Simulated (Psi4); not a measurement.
# CH6N+ (methanamine, conjugate acid) at MP3/def2-TZVP

What is the energy change on altering one bond length of CH6N+ (methanamine, conjugate acid) at MP3/def2-TZVP? 

Program for the calculation: Psi4 1.11.

## (1) Starting point

CH6N+: 8 atoms, total charge +1, spin state singlet. As SMILES, `C[NH3+]`. Geometry: relaxed at PBE0-D4/def2-TZVP.

Bond lengths: C1–N2 1.497 Å, C1–H3 1.087 Å, C1–H4 1.088 Å, C1–H5 1.087 Å, N2–H6 1.023 Å, N2–H7 1.023 Å, N2–H8 1.023 Å. Some angles: C1–N2–H6 111.4°, C1–N2–H7 111.4°, C1–N2–H8 111.4°, N2–C1–H3 108.5°, N2–C1–H4 108.5°, N2–C1–H5 108.5°, H6–N2–H7 107.4°, H6–N2–H8 107.4°, H7–N2–H8 107.4°, H3–C1–H4 110.4°.

## (2) A single-point energy at MP3/def2-TZVP

File job.json:

```json
{
 "schema_name": "qcschema_input",
 "schema_version": 1,
 "molecule": {
  "schema_name": "qcschema_molecule",
  "schema_version": 2,
  "symbols": ["C", "N", "H", "H", "H", "H", "H", "H"],
  "geometry": [-0.42537735, 0.55368975, -1.25364431, 0.4132831, -0.53781606, 1.21792849, -0.07747877, -0.83299128, -2.72989836, -2.43169958, 0.98152375, -1.12967828, 0.65308935, 2.26634854, -1.6091018, 0.12377706, 0.70165531, 2.67188377, 2.29582827, -0.97377587, 1.19487383, -0.55142208, -2.15863415, 1.63782563],
  "molecular_charge": 1,
  "molecular_multiplicity": 1,
  "fix_symmetry": "c1"
 },
 "driver": "energy",
 "model": {
  "method": "mp3",
  "basis": "def2-TZVP"
 },
 "keywords": {
  "puream": true,
  "e_convergence": 1e-09,
  "d_convergence": 1e-08,
  "scf_type": "pk",
  "num_frozen_docc": 2,
  "mp_type": "conv"
 }
}
```

Launch:

```bash
$ psi4 --qcschema job.json -n 1 --memory 1600MB
```

stdout, shortened:

```text
[...]
  Running in c1 symmetry.
[...]
  Nuclear repulsion =   47.967518301689267
[...]
  Multiplicity = 1
[...]
  Nalpha       = 9
  Nbeta        = 9
[...]
    Number of basis functions: 98
[...]
   @RHF iter   1:   -95.54726352280738   -6.45910e-02   3.27350e-03 DIIS/ADIIS
[...]
   @RHF iter  10:   -95.61721179243224   -6.79279e-12   3.13860e-09 DIIS
[...]
    Orbital Energies [Eh]
    ---------------------
    Doubly Occupied:
       1A    -15.912019     2A    -11.489947     3A     -1.529490
       4A     -1.176496     5A     -0.988225     6A     -0.988193
       7A     -0.868532     8A     -0.781437     9A     -0.781376
[...]
  @RHF Final Energy:   -95.61721179243224
   => Energetics <=
    Nuclear Repulsion Energy =             47.9675183016892674
    One-Electron Energy =                -218.1380307663479812
    Two-Electron Energy =                  74.5533006722264702
    Total Energy =                        -95.6172117924322436
[...]
 Multipole Moments:
 ------------------------------------------------------------------------------------
     Multipole            Electronic (a.u.)      Nuclear  (a.u.)        Total (a.u.)
 ------------------------------------------------------------------------------------
 L = 1.  Multiply by 2.5417464519 to convert [e a0] to [Debye]
 Dipole X            :          0.3159927           -0.0591378            0.2568549
 Dipole Y            :         -0.4109643            0.0767526           -0.3342117
 Dipole Z            :          0.9308471           -0.1740875            0.7567596
 Magnitude           :                                                    0.8662315
[...]
	SCS-MP2 Total Energy (a.u.)        :   -96.00303486368020
	SOS-MP2 Total Energy (a.u.)        :   -96.00559060613426
[...]
	SOS-PI-MP2 Total Energy (a.u.)     :   -96.03546589949596
[...]
	MP2 Total Energy (a.u.)            :   -95.99792337877210
[...]
	SCS-MP3 Total Energy (a.u.)        :   -96.00967067604540
[...]
	MP3 Total Energy (a.u.)            :   -96.02446662823294
[...]
```

The result, in JSON:

```text
{
 "driver": "energy",
 "model": {
  "method": "mp3",
  "basis": "def2-TZVP"
 },
 "success": true,
 "return_result": -96.02446662823294,
 "properties": {
  "calcinfo_nbasis": 98,
  "calcinfo_nmo": 98,
  "calcinfo_nalpha": 9,
  "calcinfo_nbeta": 9,
  "calcinfo_natom": 8,
  "nuclear_repulsion_energy": 47.96751830168927,
  "return_energy": -96.02446662823294,
  "scf_one_electron_energy": -218.13803076634798,
  "scf_two_electron_energy": 74.55330067222647,
  "scf_dipole_moment": [0.25685490281466217, -0.3342116515040908, 0.7567595945853537],
  "scf_total_energy": -95.61721179243224,
  "scf_iterations": 10,
  "mp2_same_spin_correlation_energy": -0.0819586527229255,
  "mp2_opposite_spin_correlation_energy": -0.2987529336169359,
  "mp2_singles_energy": 0.0,
  "mp2_doubles_energy": -0.38071158633986135,
  "mp2_correlation_energy": -0.38071158633985647,
  "mp2_total_energy": -95.9979233787721
 }
}
```

It took 21 s on 1 thread of AMD EPYC 7R43 (Zen 3), shared host; peak memory 1.1 GiB.

## (3) The distorted shape

File input.in:

```
memory 1600 mb

molecule geom {
  1 1
  C
  N 1 r2
  H 1 r3 2 a3
  H 1 r4 3 a4 2 d4
  H 1 r5 3 a5 4 d5
  H 2 r6 1 a6 5 d6
  H 2 r7 6 a7 1 d7
  H 2 r8 6 a8 1 d8

  r2 = 1.497058
  r3 = 1.087487
  a3 = 108.48527
  r4 = 1.087551
  a4 = 110.43011
  d4 = -118.76609
  r5 = 1.08741
  a5 = 110.44299
  d5 = -122.45429
  r6 = 1.022571
  a6 = 111.43576
  d6 = 59.97716
  r7 = 1.8407
  a7 = 107.43492
  d7 = 122.32761
  r8 = 1.022562
  a8 = 107.44058
  d8 = -122.33606
  units angstrom
  symmetry c1
}

set globals {
  basis def2-TZVP
  puream true
  e_convergence 1e-09
  d_convergence 1e-08
  scf_type pk
  num_frozen_docc 2
  mp_type conv
}

result, w = energy('mp3', return_wfn=True)
```

Launch:

```bash
$ psi4 input.in input.out -n 1
```

input.out, shortened:

```text
[...]
  Running in c1 symmetry.
[...]
  Nuclear repulsion =   45.690512465748718
[...]
  Multiplicity = 1
[...]
  Nalpha       = 9
  Nbeta        = 9
[...]
    Number of basis functions: 98
[...]
   @RHF iter   1:   -95.36548084732566   -2.97196e-01   3.51543e-03 ADIIS/DIIS
[...]
   @RHF iter  10:   -95.45733798619366   -2.27658e-11   8.82993e-09 DIIS
[...]
    Orbital Energies [Eh]
    ---------------------
    Doubly Occupied:
       1A    -15.907488     2A    -11.474376     3A     -1.461193
       4A     -1.145791     5A     -0.956453     6A     -0.864605
       7A     -0.817267     8A     -0.763645     9A     -0.699212
[...]
  @RHF Final Energy:   -95.45733798619366
   => Energetics <=
    Nuclear Repulsion Energy =             45.6905124657487178
    One-Electron Energy =                -214.1156401863402436
    Two-Electron Energy =                  72.9677897343978543
    Total Energy =                        -95.4573379861936644
[...]
 Multipole Moments:
 ------------------------------------------------------------------------------------
     Multipole            Electronic (a.u.)      Nuclear  (a.u.)        Total (a.u.)
 ------------------------------------------------------------------------------------
 L = 1.  Multiply by 2.5417464519 to convert [e a0] to [Debye]
 Dipole X            :         -0.0440982           -0.5014868           -0.5455850
 Dipole Y            :          0.0253082            0.2898163            0.3151244
 Dipole Z            :          1.0989633            0.0281504            1.1271137
 Magnitude           :                                                    1.2912597
[...]
	SCS-MP2 Total Energy (a.u.)        :   -95.86848928568341
	SOS-MP2 Total Energy (a.u.)        :   -95.87147079201426
[...]
	SOS-PI-MP2 Total Energy (a.u.)     :   -95.90332716169276
[...]
	MP2 Total Energy (a.u.)            :   -95.86252627302173
[...]
	SCS-MP3 Total Energy (a.u.)        :   -95.87436711286398
[...]
	MP3 Total Energy (a.u.)            :   -95.88603758174399
[...]
```

Wall time 19 s (1 thread of AMD EPYC 7R43 (Zen 3), shared host); peak memory 1.1 GiB.

## (4) Outcome

Level: MP3/def2-TZVP, 2 core orbitals frozen.

| quantity | value |
| --- | --- |
| first shape: total energy | -96.02447 Eh |
| first shape: HOMO energy (Hartree–Fock orbitals) | -21.26 eV |
| first shape: LUMO energy (Hartree–Fock orbitals) | -2.58 eV |
| first shape: HOMO–LUMO gap (Hartree–Fock orbitals) | 18.68 eV |
| first shape: correlation energy (2 core orbitals frozen) | -407.3 mEh |
| distorted shape: total energy | -95.88604 Eh |
| distorted shape: HOMO energy (Hartree–Fock orbitals) | -19.03 eV |
| distorted shape: LUMO energy (Hartree–Fock orbitals) | -6.35 eV |
| distorted shape: HOMO–LUMO gap (Hartree–Fock orbitals) | 12.68 eV |
| distorted shape: correlation energy (2 core orbitals frozen) | -428.7 mEh |
| energy change with the N2–H7 bond stretched from 1.023 to 1.841 Å | 3.767 eV |

**Reading.** With the N2–H7 bond stretched from 1.023 to 1.841 Å the energy rises by 3.77 eV (363 kJ/mol). The first shape isn't relaxed at this level, so the change isn't measured from a minimum.
